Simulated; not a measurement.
**How far each method lies from RCCSDTQ for HC–AsH⁺, singlet**

Geometry: that of the HC–AsH, doublet, kept fixed.

```yaml
atoms:
  - { symbol: C, position_ang: [0.0000, 0.1788, 1.4716] }
  - { symbol: As, position_ang: [0.0000, -0.0424, -0.2595] }
  - { symbol: H, position_ang: [0.0000, -0.4265, 2.3701] }
  - { symbol: H, position_ang: [0.0000, 1.4498, -0.6189] }
```

Basis cc-pVDZ. Only valence electrons are correlated (noble-gas cores and the filled d shells of p-block atoms frozen), which leaves 10 electrons in 36 orbitals. Prefix R: restricted or restricted open-shell reference; prefix U: unrestricted. Active spaces: valence = (10e, 10o) chosen from the atoms' valence shells. No spin–orbit coupling is included, and no scalar relativity.

Full CI isn't at hand for all of this; RCCSDTQ serves as the reference, and is uncertain by about the last step of the cluster series. The frozen core follows each run's orbitals, which can shift R against U totals by a few meV for light atoms and by up to 0.1 eV past Ca.

- UHF ⟨S²⟩: 0.953
- ⟨S²⟩ of the determinant under UCCSD: 1.190
- T1 diagnostic (RCCSD): 0.0626
- largest doubles amplitude (RCCSD): 0.162

| level | E − E(RCCSDTQ) (kJ/mol) | share of correlation (%) | wall time |
| --- | --- | --- | --- |
| RHF | 727.0 | 0.00 | – |
| RMP2 | 144.8 | 80.08 | – |
| CISD | 117.6 | 83.82 | 1.1 s |
| RCCSD | 48.0 | 93.40 | – |
| RCCSD(T) | 7.0 | 99.04 | 2.1 s |
| BCCD(T) | 7.6 | 98.96 | 1.6 s |
| RCCSDT | 3.6 | 99.50 | – |
| RCCSDT(Q) | -1.6 | 100.22 | 6.5 s |
| CASSCF (valence space) | 332.6 | 54.25 | – |
| NEVPT2 (valence space) | 73.7 | 89.87 | 7 s |
| MRCISD (valence space) | 18.2 | 97.49 | – |
| MRCISD+Q (valence space) | 0.8 | 99.89 | 16 s (H100) |

The correlation energy at RCCSDTQ, counted from RHF, is -7.534 eV. That run took 20 s on 2 threads of AMD EPYC 7R13 with a shared H100 80 GB, shared host.

Run but not shown, since their state or frozen core can't be matched to the reference's or they repeat it: UHF, UMP2, UCCSD, UCCSD(T), UCCSDT, UCCSDT(Q).

Times hold each run's SCF and search for its determinant on a shared host, so for small cases they say little of a method's own cost; rows without a card ran on 1 thread of AMD EPYC 7R13.

Natural occupations of CASSCF (valence space) about the gap: 1.986 1.977 1.951 1.875 1.874 0.131 0.128 0.030 0.028 0.020; effectively unpaired electrons, Σ n²(2−n)², 0.25.
